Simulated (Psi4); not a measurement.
# UHF/aug-pcseg-0 (sweep point 1) run of BCl2 (SMILES Cl[B]Cl)

What is the vertical electron affinity of BCl2 at UHF/aug-pcseg-0 (sweep point 1)? 

Program for the calculation: Psi4 1.11.

## 1. The molecule

BCl2 has 3 atoms, charge 0, and is taken as a doublet. SMILES: `Cl[B]Cl`. Geometry: relaxed at PBE0-D4/def2-TZVP.

Bond lengths: Cl1–B2 1.720 Å, B2–Cl3 1.720 Å. Angles: Cl1–B2–Cl3 125.4°.

## 2. A single-point energy at UHF/aug-pcseg-0 (sweep point 1)

run.py

```python
import psi4

psi4.set_memory('1600 MB')
psi4.set_num_threads(1)
psi4.core.set_output_file('bcl2.out', False)

m = psi4.geometry("""
0 2
Cl     0.371500    -1.525600     0.030000
B     -0.463900    -0.050300    -0.256900
Cl     0.081500     1.511100     0.213700
symmetry c1
""")

psi4.set_options({
    'basis': 'aug-pcseg-0',
    'reference': 'uhf',
    'puream': True,
    'scf_type': 'pk',
    'maxiter': 150,
})

result = psi4.energy("hf", molecule=m)
print(f'total energy {result:.8f} hartree = {result * 27.211386:.5f} eV')
```

Run with:

```bash
$ python run.py
```

bcl2.out:

```text
[...]
  Running in c1 symmetry.
[...]
  Nuclear repulsion =  102.359078461763858
[...]
  Multiplicity = 2
[...]
  Nalpha       = 20
  Nbeta        = 19
[...]
    Number of basis functions: 47
[...]
   @UHF iter   1:  -942.44710753973311   -1.60916e-01   4.04282e-03 DIIS/ADIIS
[...]
   @UHF iter   9:  -942.47656221952627   -6.90659e-09   2.41624e-07 DIIS
[...]
   @S^2 Observed:                7.545898900E-01
[...]
    Orbital Energies [Eh]
    ---------------------
    Alpha Occupied:
       1A   -104.820260     2A   -104.820241     3A    -10.476199
       4A    -10.476180     5A     -8.097153     6A     -8.097120
       7A     -8.092745     8A     -8.092731     9A     -8.092100
      10A     -8.092074    11A     -7.785263    12A     -1.191524
      13A     -1.143561    14A     -0.705995    15A     -0.609763
      16A     -0.586674    17A     -0.557019    18A     -0.499626
      19A     -0.497775    20A     -0.383567
    Alpha Virtual:
      21A      0.029363    22A      0.054891    23A      0.071352
      24A      0.073159    25A      0.082706    26A      0.153777
[...]
  @UHF Final Energy:  -942.47656221952627
   => Energetics <=
    Nuclear Repulsion Energy =            102.3590784617638576
    One-Electron Energy =               -1503.9788875291271779
    Two-Electron Energy =                 459.1432468478370765
    Total Energy =                       -942.4765622195262722
  UHF NO Occupations:
  HONO-2 :   18  A 1.9991290
  HONO-1 :   19  A 1.9988994
[...]
 Multipole Moments:
 ------------------------------------------------------------------------------------
     Multipole            Electronic (a.u.)      Nuclear  (a.u.)        Total (a.u.)
 ------------------------------------------------------------------------------------
 L = 1.  Multiply by 2.5417464519 to convert [e a0] to [Debye]
 Dipole X            :         -0.7149972            0.4527417           -0.2622555
 Dipole Y            :         -0.0393788            0.0248715           -0.0145073
 Dipole Z            :         -0.0000000           -0.0000000           -0.0000000
 Magnitude           :                                                    0.2626564
[...]
```

Standard output:

```text
total energy -942.47656222 hartree = -25646.09353 eV
```

Run time: 3.9 s. Hardware: 1 thread of AMD EPYC, shared host; peak memory 0.19 GiB.

## 3. The singlet anion, same level

calc.py

```python
import psi4

psi4.set_memory(1600000000)
psi4.set_num_threads(1)
psi4.core.set_output_file('bcl2.out', False)

molecule = psi4.geometry("""
-1 1
Cl     0.371500    -1.525600     0.030000
B     -0.463900    -0.050300    -0.256900
Cl     0.081500     1.511100     0.213700
units angstrom
symmetry c1
""")

psi4.set_options({
    'puream': True,
    'scf_type': 'pk',
})

e_tot = psi4.energy("scf/aug-pcseg-0")
print(f'scf/aug-pcseg-0 energy: {e_tot:.10f} Eh')
```

Run with:

```bash
$ python calc.py
```

bcl2.out, shortened:

```text
[...]
  Running in c1 symmetry.
[...]
  Nuclear repulsion =  102.359078461763858
[...]
  Multiplicity = 1
[...]
  Nalpha       = 20
  Nbeta        = 20
[...]
    Number of basis functions: 47
[...]
   @RHF iter   1:  -942.43169334705726   -1.45502e-01   4.17442e-03 ADIIS/DIIS
[...]
   @RHF iter   8:  -942.46714235199886   -2.60097e-08   2.70206e-07 DIIS
[...]
    Orbital Energies [Eh]
    ---------------------
    Doubly Occupied:
       1A   -104.603326     2A   -104.603308     3A    -10.261101
       4A    -10.261082     5A     -7.881549     6A     -7.881518
       7A     -7.877857     8A     -7.877831     9A     -7.877315
      10A     -7.877299    11A     -7.500005    12A     -0.971045
      13A     -0.926709    14A     -0.480795    15A     -0.390083
      16A     -0.349256    17A     -0.346852    18A     -0.302463
      19A     -0.292985    20A     -0.041102
[...]
  @RHF Final Energy:  -942.46714235199886
   => Energetics <=
    Nuclear Repulsion Energy =            102.3590784617638576
    One-Electron Energy =               -1512.4456031903805524
    Two-Electron Energy =                 467.6193823766178639
    Total Energy =                       -942.4671423519988593
[...]
 Multipole Moments:
 ------------------------------------------------------------------------------------
     Multipole            Electronic (a.u.)      Nuclear  (a.u.)        Total (a.u.)
 ------------------------------------------------------------------------------------
 L = 1.  Multiply by 2.5417464519 to convert [e a0] to [Debye]
 Dipole X            :          1.2814852            0.4527417            1.7342269
 Dipole Y            :          0.0702370            0.0248715            0.0951085
 Dipole Z            :         -0.0000000           -0.0000000           -0.0000000
 Magnitude           :                                                    1.7368329
[...]
```

On the terminal:

```text
scf/aug-pcseg-0 energy: -942.4671423520 Eh
```

Run time: 3.6 s. Hardware: 1 thread of AMD EPYC, shared host; peak memory 0.18 GiB.

## 4. What came out

At UHF/aug-pcseg-0 (sweep point 1):

| quantity | value |
| --- | --- |
| doublet BCl2: total energy | -942.47656 Eh |
| doublet BCl2: dipole moment | 0.67 D |
| doublet BCl2: HOMO energy (highest over α and β) | -10.44 eV |
| doublet BCl2: LUMO energy (lowest over α and β) | 0.64 eV |
| doublet BCl2: ⟨S²⟩ | 0.755 |
| singlet anion: total energy | -942.46714 Eh |
| singlet anion: HOMO energy | -1.12 eV |
| singlet anion: LUMO energy | 5.14 eV |
| singlet anion: HOMO–LUMO gap (to an unbound level, set by the basis) | 6.26 eV |
| vertical electron affinity (to the singlet anion) | -0.256 eV |

The anion lies 0.26 eV (24.7 kJ/mol) above the neutral: the electron isn't bound at this level, and such a value depends on the basis. Hartree–Fock misses the correlation that binds many anions.
